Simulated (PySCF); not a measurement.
# ReOF5− (doublet): EPR parameters

Aim: compute the EPR parameters of ReOF5− (doublet) (`[O]=[Re@OH6-]([F])([F])([F])([F])[F]`).

Computed with PySCF 2.14.0 and routines of our own; the level stands in each step. Atoms count from 0.

## 1. The starting structure

7 atoms, charge -1, multiplicity 2; geometry from: GFN2-xTB.

## 2. Geometry optimisation at PBE0-D3(BJ)/def2-SVP

Job settings and geometry (Å):

```
{"job": {"xc": "PBE0", "basis": "def2-SVP", "d3": "d3bj", "grid": 1, "maxiter": 30, "shake": 0.01, "kind": "geom"}, "charge": -1, "multiplicity": 2}
O     -0.324340    -1.498040     0.885720
Re    -0.025580    -0.091330     0.046660
F      1.417000     0.415140     1.162540
F     -1.157530     0.996630     1.092540
F      0.331100     1.411000    -0.863950
F     -1.423450    -0.342270    -1.222650
F      1.216750    -0.920240    -1.150790
```

Command:

```console
$ OMP_NUM_THREADS=2 python heavy_run.py task.json out
```

One launch serves the whole session: the jobs run in the order shown.

What it wrote:

```text
step   0  E = -652.00062190  max force = 0.071552
step   1  E = -651.99912138  max force = 0.044503
step   2  E = -652.00827309  max force = 0.043688
step   3  E = -652.00833033  max force = 0.019007
step   4  E = -652.01062747  max force = 0.005631
step   5  E = -652.01089916  max force = 0.004754
step   6  E = -652.01082094  max force = 0.002053
step   7  E = -652.01096073  max force = 0.001125
step   8  E = -652.01097197  max force = 0.000597
step   9  E = -652.01097043  max force = 0.000494
step  10  E = -652.01097252  max force = 0.000136
optimisation converged
```

It took 93 s on 2 threads of Arm Neoverse V1, shared host; peak memory 0.49 GiB.

Along the way: (the energy doesn't fall at every step)

```tsv
step	energy from step 0 (eV)	largest force component (eV/Å)
0	0.0000	3.6794
1	0.0408	2.2884
2	-0.2082	2.2465
3	-0.2098	0.9774
4	-0.2723	0.2896
5	-0.2797	0.2445
6	-0.2775	0.1056
7	-0.2813	0.0578
8	-0.2816	0.0307
9	-0.2816	0.0254
10	-0.2817	0.0070
```

Close pairs (by a distance rule), those that changed most:

```tsv
bond	before (Å)	after (Å)	change (Å)
Re1–F4	1.793	1.919	+0.127
O0–Re1	1.665	1.683	+0.018
Re1–F6	1.914	1.899	-0.015
Re1–F3	1.886	1.899	+0.012
Re1–F2	1.893	1.899	+0.007
Re1–F5	1.905	1.899	-0.006
```

The final coordinates are the input of the step that follows.

```tsv
at the end point	value
point group (found at 0.08 Å tolerance)	C4v
rotational constants (GHz, main isotopes)	2.008, 2.007, 1.858
⟨S²⟩	0.757
```

## 3. EPR parameters: PBE0/pcH-2 Re:dyall-v3z (triple-zeta basis), spin–orbit

Job settings and geometry (Å):

```
{"job": {"kind": "hepr", "xc": "PBE0", "basis": {"default": "pcH-2", "Re": "dyall-v3z"}, "rel": "so"}, "charge": -1, "multiplicity": 2}
O     -0.308422    -1.284037     0.643908
Re    -0.015032     0.133205    -0.215909
F      1.513010     0.623326     0.800163
F     -1.091140     1.231759     0.897800
F      0.316654     1.747709    -1.199502
F     -1.487471    -0.085890    -1.394785
F      1.118969    -0.683366    -1.501447
```

With the program's defaults for keys left out, this is: PBE0/pcH-2 Re:dyall-v3z EPR parameters from three collinear SCF solutions, X2C with spin-orbit coupling, screened-nuclear two-electron part, Gaussian nuclei, gas phase.

What it wrote:

```text
spin-free SCF
coarse grid: 40616 points
cycle   1  E = -17265.8625909228  dE =  1.275e+00  |g| = 2.940e+00  |ddm| = 1.321e+01
cycle   2  E = -17247.2094704469  dE =  1.865e+01  |g| = 9.180e+00  |ddm| = 1.413e+01
cycle   3  E = -17267.2830635189  dE = -2.007e+01  |g| = 2.076e+00  |ddm| = 3.938e+00
cycle   4  E = -17266.7759052849  dE =  5.072e-01  |g| = 2.186e+00  |ddm| = 1.220e+00
cycle   5  E = -17268.5102651270  dE = -1.734e+00  |g| = 2.100e-01  |ddm| = 8.061e-01
cycle   6  E = -17268.4911080541  dE =  1.916e-02  |g| = 2.848e-01  |ddm| = 1.783e-01
cycle   7  E = -17268.5178385183  dE = -2.673e-02  |g| = 4.316e-02  |ddm| = 9.207e-02
cycle   8  E = -17268.5183570681  dE = -5.185e-04  |g| = 2.201e-02  |ddm| = 2.363e-02
cycle   9  E = -17268.5185188182  dE = -1.618e-04  |g| = 6.594e-03  |ddm| = 1.004e-02
cycle  10  E = -17268.5185410212  dE = -2.220e-05  |g| = 2.062e-03  |ddm| = 4.265e-03
cycle  11  E = -17268.5185509805  dE = -9.959e-06  |g| = 1.032e-03  |ddm| = 3.695e-03
final grid: 84824 points
cycle  12  E = -17268.5174664868  dE = -9.384e-04  |g| = 7.102e-02  |ddm| = 3.763e-03
cycle  13  E = -17268.5174669549  dE = -4.680e-07  |g| = 1.805e-03  |ddm| = 1.411e-03
cycle  14  E = -17268.5174624392  dE =  4.516e-06  |g| = 4.246e-03  |ddm| = 2.288e-03
cycle  15  E = -17268.5174681883  dE = -5.749e-06  |g| = 1.084e-03  |ddm| = 1.706e-03
cycle  16  E = -17268.5174685543  dE = -3.660e-07  |g| = 2.791e-04  |ddm| = 4.158e-04
cycle  17  E = -17268.5174688255  dE = -2.712e-07  |g| = 2.263e-04  |ddm| = 8.537e-04
cycle  18  E = -17268.5174688699  dE = -4.444e-08  |g| = 6.623e-05  |ddm| = 3.824e-04
cycle  19  E = -17268.5174688716  dE = -1.673e-09  |g| = 9.614e-06  |ddm| = 5.202e-05
converged SCF energy = -17268.5174688716
two-component SCF, magnetisation along principal axis 1
cycle   1  E = -17260.5813826940  dE = -1.726e+04  |FDS-SDF| = 4.520e+02
cycle   2  E = -17281.6598977910  dE = -2.108e+01  |FDS-SDF| = 1.441e+00
cycle   3  E = -17281.6642354679  dE = -4.338e-03  |FDS-SDF| = 1.181e-01
cycle   4  E = -17281.6641914138  dE =  4.405e-05  |FDS-SDF| = 1.475e-01
cycle   5  E = -17281.6649056996  dE = -7.143e-04  |FDS-SDF| = 3.030e-02
cycle   6  E = -17281.6650752738  dE = -1.696e-04  |FDS-SDF| = 1.694e-02
cycle   7  E = -17281.6652022408  dE = -1.270e-04  |FDS-SDF| = 7.053e-03
cycle   8  E = -17281.6653267801  dE = -1.245e-04  |FDS-SDF| = 6.107e-03
cycle   9  E = -17281.6653858455  dE = -5.907e-05  |FDS-SDF| = 2.308e-03
cycle  10  E = -17281.6654047849  dE = -1.894e-05  |FDS-SDF| = 1.172e-03
cycle  11  E = -17281.6654087772  dE = -3.992e-06  |FDS-SDF| = 6.058e-04
cycle  12  E = -17281.6654093840  dE = -6.067e-07  |FDS-SDF| = 2.529e-04
cycle  13  E = -17281.6654095226  dE = -1.387e-07  |FDS-SDF| = 2.275e-04
cycle  14  E = -17281.6654095574  dE = -3.476e-08  |FDS-SDF| = 1.350e-04
cycle  15  E = -17281.6654095942  dE = -3.682e-08  |FDS-SDF| = 9.940e-05
cycle  16  E = -17281.6654096072  dE = -1.298e-08  |FDS-SDF| = 1.009e-04
cycle  17  E = -17281.6654096206  dE = -1.341e-08  |FDS-SDF| = 5.505e-05
converged, E = -17281.6654096206
two-component SCF, magnetisation along principal axis 2
cycle   1  E = -17260.5813826934  dE = -1.726e+04  |FDS-SDF| = 4.520e+02
cycle   2  E = -17281.6598978333  dE = -2.108e+01  |FDS-SDF| = 1.441e+00
cycle   3  E = -17281.6642354893  dE = -4.338e-03  |FDS-SDF| = 1.181e-01
cycle   4  E = -17281.6641913717  dE =  4.412e-05  |FDS-SDF| = 1.475e-01
cycle   5  E = -17281.6649056321  dE = -7.143e-04  |FDS-SDF| = 3.030e-02
cycle   6  E = -17281.6650751587  dE = -1.695e-04  |FDS-SDF| = 1.694e-02
cycle   7  E = -17281.6652020738  dE = -1.269e-04  |FDS-SDF| = 7.051e-03
cycle   8  E = -17281.6653264857  dE = -1.244e-04  |FDS-SDF| = 6.105e-03
cycle   9  E = -17281.6653854377  dE = -5.895e-05  |FDS-SDF| = 2.304e-03
cycle  10  E = -17281.6654042856  dE = -1.885e-05  |FDS-SDF| = 1.169e-03
cycle  11  E = -17281.6654082330  dE = -3.947e-06  |FDS-SDF| = 6.021e-04
cycle  12  E = -17281.6654088246  dE = -5.916e-07  |FDS-SDF| = 2.482e-04
cycle  13  E = -17281.6654089553  dE = -1.307e-07  |FDS-SDF| = 2.236e-04
cycle  14  E = -17281.6654089867  dE = -3.144e-08  |FDS-SDF| = 1.306e-04
cycle  15  E = -17281.6654090210  dE = -3.431e-08  |FDS-SDF| = 9.606e-05
cycle  16  E = -17281.6654090328  dE = -1.175e-08  |FDS-SDF| = 9.718e-05
cycle  17  E = -17281.6654090440  dE = -1.123e-08  |FDS-SDF| = 5.324e-05
converged, E = -17281.6654090440
two-component SCF, magnetisation along principal axis 3
cycle   1  E = -17260.5813826938  dE = -1.726e+04  |FDS-SDF| = 4.520e+02
cycle   2  E = -17281.6599039539  dE = -2.108e+01  |FDS-SDF| = 1.441e+00
cycle   3  E = -17281.6642459935  dE = -4.342e-03  |FDS-SDF| = 1.182e-01
cycle   4  E = -17281.6641980532  dE =  4.794e-05  |FDS-SDF| = 1.475e-01
cycle   5  E = -17281.6649108589  dE = -7.128e-04  |FDS-SDF| = 3.029e-02
cycle   6  E = -17281.6650764614  dE = -1.656e-04  |FDS-SDF| = 1.694e-02
cycle   7  E = -17281.6651989710  dE = -1.225e-04  |FDS-SDF| = 6.906e-03
cycle   8  E = -17281.6653127616  dE = -1.138e-04  |FDS-SDF| = 5.971e-03
cycle   9  E = -17281.6653629229  dE = -5.016e-05  |FDS-SDF| = 2.091e-03
cycle  10  E = -17281.6653770410  dE = -1.412e-05  |FDS-SDF| = 1.059e-03
cycle  11  E = -17281.6653799320  dE = -2.891e-06  |FDS-SDF| = 5.407e-04
cycle  12  E = -17281.6653803582  dE = -4.262e-07  |FDS-SDF| = 2.050e-04
cycle  13  E = -17281.6653804130  dE = -5.488e-08  |FDS-SDF| = 1.831e-04
cycle  14  E = -17281.6653804255  dE = -1.242e-08  |FDS-SDF| = 7.238e-05
converged, E = -17281.6653804255

g tensor 1.63979 1.64114 1.72043   isotropic 1.66712

Hyperfine (MHz)
atom isotope      a_iso        A1        A2        A3
  0    17O        8.05      -4.75      14.42      14.47
  1  187Re    -1632.37   -2487.84   -1206.12   -1203.16
  2    19F       64.79    -159.71      75.94     278.14
  3    19F       64.72    -159.35      75.94     277.59
  4    19F       -0.01      -2.97      -2.78       5.72
  5    19F       65.02    -159.35      76.09     278.30
  6    19F       64.92    -159.41      76.06     278.10

Field gradients (au) and densities at the nuclei (bohr^-3)
atom        Vxx        Vyy        Vzz        centre      nuclear mean
  0 O      0.3600     0.3652    -0.7251        315.623        315.605
  1 Re     0.4483     0.4640    -0.9123    1554836.181    1434862.608
  2 F     -0.5442    -0.6887     1.2329        455.933        455.907
  3 F     -0.5455    -0.6900     1.2355        455.934        455.908
  4 F     -0.2841    -0.2966     0.5806        455.934        455.908
  5 F     -0.5478    -0.6872     1.2350        455.933        455.907
  6 F     -0.5473    -0.6887     1.2360        455.933        455.907
without picture change
  1 Re                          -1.2484                   3980551.940
```

Wall time 41 min (2 threads of Arm Neoverse V1, shared host); peak memory 3.8 GiB.

From this job:

```tsv
quantity	value
g(iso)	1.6671
```

Mulliken spin populations:

```tsv
atom	value (e)
O0	-0.10
Re1	0.92
F2	0.05
F3	0.05
F4	-0.01
F5	0.05
F6	0.05
```

Orbitals, density, ELF and potential are computed afterwards from the orbital file.

ELF in a plane through or near 5 of the atoms.

Ten even steps from ' ' (0.00) to '@' (0.87):
```
                                                        
                                                        
                                                        
                          ..::--::::..                  
                        ::++##%%%%##++--..              
            ..::::..    ::##@@@@%%@@%%++::              
          ::==####**--  ..**@@####@@%%++::              
        ::==##@@@@@@##--..::++##%%##++::                
      ..--**%%##==##%%--++**==--::..                    
        ::++%%@@@@@@**::++++++**==::::==++==::..        
        ..::==++==--::==++++==++::**@@@@@@%%++::        
                    ..::--==**++--%%##==##%%**--        
                ..++##%%##++::..::##@@@@@@##==::        
              ::++%%@@####@@**..  --**####==::          
              ::++%%@@%%@@@@##::    ..::::..            
              ..--++##%%%%##++::                        
                  ..::::--::..                          
                                                        
                                                        
                                                        
```
The map spans 8.7 Å across and 8.7 Å up, centred on the molecule. Atoms in the plane (x, y in Å): Re1 (0.0, 0.0), F2 (1.8, -0.7), F3 (-0.7, -1.8), F5 (-1.8, 0.7), F6 (0.7, 1.8).

log10 of the density (e/Å³) in the same plane.

Ten even steps from ' ' (-4.0) to '@' (1.9):
```
                                                        
                          ............                  
                      ..::::::::::::::....              
                ......::----========----::..            
        ....::::::::::--==++********++==--::..          
      ..::----==========++**##%%%%##**++==::..          
    ..::--====++++++++==++**##%%%%##**++==::::..        
    ..--==++**######**++++****####**++====::::..        
    ::--==++**%%@@%%##**########**++++====----::..      
    ..--==++**######****%%@@@@%%****++++++====--::..    
    ..::--====++++++****%%@@@@%%****######**++==--..    
      ..::----====++++**########**##%%@@%%**++==--::..  
        ..::::====++**####****++++**######**++==--..    
        ..::::==++**##%%%%##**++==++++++++====--::..    
          ..::==++**##%%####**++==========----::..      
          ..::--==++******++++==--::::::::::....        
            ..::----========----::......                
              ....::::::::::::::..                      
                  ............                          
                                                        
```
The map spans 8.7 Å across and 8.7 Å up, centred on the molecule. Atoms in the plane (x, y in Å): Re1 (0.0, 0.0), F2 (1.8, -0.7), F3 (-0.7, -1.8), F5 (-1.8, 0.7), F6 (0.7, 1.8).

On the surface of density 0.002 e/bohr³ the electrostatic potential runs from -5.16 V near F4 to -4.17 V near O0.

The spin density lies nearest to Re1 63 %; O0 9 % (beta excess); 4 F atoms about 7 % each.

## 4. What came out

```
                                                                quantity                                            value
                                                             point group                                              C4v
                                    rotational constants (main isotopes)                             2.01, 2.01, 1.86 GHz
g(iso) (step 3, PBE0/pcH-2 Re:dyall-v3z (triple-zeta basis), spin–orbit)                                           1.6671
a(iso) (step 3, PBE0/pcH-2 Re:dyall-v3z (triple-zeta basis), spin–orbit)  187Re Re1 -1632.4, 19F F5 65.0, 19F F6 64.9 MHz
```

What this shows: The optimisation took 10 steps and gained 0.282 eV; among the bonded pairs, Re1–F4 changed most, from 1.793 to 1.919 Å. No frequency check was run at this level, so the end point may be a saddle.
